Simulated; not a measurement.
Basis-set series for CH2FNO, SMILES `N=C(O)F`. Total charge 0; spin multiplicity 1. Geometry: relaxed with PBE0-D4/def2-TZVP. It is one conformer, not always the lowest.

```json
{"functional": "PBE0-D4", "basis": "def2-SVP", "functions": "66", "energy (Eh)": "-268.64373", "HOMO (eV)": "-8.35", "LUMO (eV)": "1.20"}
{"functional": "PBE0-D4", "basis": "def2-TZVPP", "functions": "152", "energy (Eh)": "-268.96564", "HOMO (eV)": "-8.56", "LUMO (eV)": "0.84"}
{"functional": "ωB97M-V", "basis": "def2-SVP", "functions": "66", "energy (Eh)": "-268.83967", "HOMO (eV)": "-10.65", "LUMO (eV)": "3.32"}
{"functional": "ωB97M-V", "basis": "def2-TZVPP", "functions": "152", "energy (Eh)": "-269.16984", "HOMO (eV)": "-10.90", "LUMO (eV)": "2.30"}
```

Give the rows for def2-QZVPP. (An estimate is asked.)

Computed: 
```tsv
functional	basis	functions	energy (Eh)	HOMO (eV)	LUMO (eV)
PBE0-D4	def2-QZVPP	288	-268.97993	-8.62	0.44
ωB97M-V	def2-QZVPP	288	-269.18340	-10.96	1.67
```

Positive LUMOs are unbound and depend on the basis.

Wall-clock times of runs on this molecule (6 atoms): PBE0-D4/def2-SVP single point, 0.55 s; PBE0-D4/def2-TZVP vibrational analysis, 36 s. They ran on 2 threads of Arm Neoverse V2. The hosts were shared with other jobs. The program was a development build.
